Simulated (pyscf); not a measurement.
H₂N–Bi(F)–F (SMILES [NH2][Bi]([F])[F]) + HF (SMILES F) → F–Bi(F)–F (SMILES [F][Bi]([F])[F]) + NH₃ (SMILES N) (four-centre exchange; singlet surface; Bi–N, F–H broken, Bi–F, H–N formed). Structures and frequencies: ωB97X-D3(BJ)/def2-SVP in PySCF. Energies in kcal/mol from the separated reactants.

```json
[
 {"level": "PBE/def2-TZVP", "barrier": "-16.1", "reaction energy": "-17.5"},
 {"level": "r²SCAN/def2-TZVP", "barrier": "-16.0", "reaction energy": "-17.5"},
 {"level": "B3LYP-D3(BJ)/def2-TZVP", "barrier": "-14.2", "reaction energy": "-16.4"},
 {"level": "PBE0-D3(BJ)/def2-TZVP", "barrier": "-14.4", "reaction energy": "-14.9"},
 {"level": "M06-2X/def2-TZVP", "barrier": "-13.7", "reaction energy": "-14.4"},
 {"level": "HF/def2-TZVP", "barrier": "-0.3", "reaction energy": "-15.9"}
]
```

On the reactant side the descent ends in a bound adduct, 14.6 kcal/mol under the separated species and 0.9 kcal/mol under the saddle at ωB97X-D3(BJ)/def2-TZVP. On the product side the descent ends in an adduct with a Bi–N contact, 16.2 kcal/mol under the separated products and 17.6 kcal/mol under the saddle at ωB97X-D3(BJ)/def2-TZVP. At all six levels the saddle geometry lies under the separated reactants, which points to a path from their complex (located at ωB97X-D3(BJ) alone). Each row is a single point on the ωB97X-D3(BJ)/def2-SVP saddle, not on that level's own saddle. What is counted as broken (Bi–N) persists as a longer contact in the product adduct; parting that adduct is a step of its own. One saddle was located; it need not be the lowest between these sides. Elements past Kr carry the def2 core potentials, without spin-orbit coupling.
